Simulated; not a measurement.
Frontier orbitals of C$_{3}$H$_{2}$S, SMILES `C=C=C=S`.

```
atom   x (Å)   y (Å)   z (Å)
  C1  -0.055   0.914   0.694
  C2   0.008  -0.130  -0.099
  C3   0.068  -1.139  -0.865
  S4   0.142  -2.383  -1.810
  H5  -1.007   1.353   0.987
  H6   0.843   1.384   1.092
```

The species carries charge 0 and has multiplicity 1. Geometry: relaxed with PBE0-D4/def2-TZVP. Basis def2-TZVPP, the Gaussian-basis code of the program.

A caution on the coupled-cluster cation, which keeps the state that its UHF reference found: large T1 diagnostic of the cation; spin contamination of the cation.

Orbital energies of one run (eV). Highest occupied ones, from the top: -5.11, -6.95, -8.33, -9.13, -10.63, -11.40, -12.46, -16.70, -19.11, -20.43, -155.13, -155.33, -155.35, -209.02. Empty: -3.87, -0.30, 0.82, 1.06, 1.52, 2.20.

(1) Which functional gave them?
A. B3LYP
B. BLYP
C. B97M-V
D. PBE0

Answers

(1) B. HOMO energies: BLYP -5.11, B97M-V -5.46, B3LYP -6.13, PBE0 -6.34 eV.

B3LYP here is the variant with VWN-RPA as its local correlation; programs differ in this.

Wall times of runs on this molecule (6 atoms): PBE0-D4/def2-TZVPP single point, 1.9 s; B97M-V/def2-TZVPP single point, 5.5 s; PBE0-D4/def2-TZVP relaxation, 13 s; PBE0-D4/def2-TZVP vibrational analysis, 55 s. They ran on 2 threads of Arm Neoverse V1. The hosts were shared with other jobs. The program was a development build.
